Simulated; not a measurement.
Input:

Input:
```yaml
crystal:
  periodic: [false, false, false]
  atoms:
    - {symbol: O, position_ang: [1.47664661, 0.65157187, 0.11409321]}
    - {symbol: C, position_ang: [0.23476681, 0.66932126, -0.01120765]}
    - {symbol: H, position_ang: [-0.18423167, 1.67682606, -0.10842838]}
    - {symbol: C, position_ang: [-0.65148428, -0.46080192, -0.03775811]}
    - {symbol: H, position_ang: [-0.15574051, -1.42556688, 0.06551007]}
    - {symbol: H, position_ang: [-1.41967564, -0.34218032, 0.73767054]}
    - {symbol: H, position_ang: [-1.24885091, -0.43592472, -0.95861035]}
    - {symbol: H, position_ang: [1.92793075, -0.21902820, 0.20717405]}
basis:
  gaussian:
    orbitals: def2-TZVP
hamiltonian:
  xc: b3lyp
  dispersion: d3bj
total_charge: 1
relax: {f_tol: 0.002, max_steps: 150}
```

Predict the final energy.

-154.21008 Eh (B3LYP-D3(BJ)/def2-TZVP). The basis has 123 functions. The run takes around 26 core-seconds (rough).
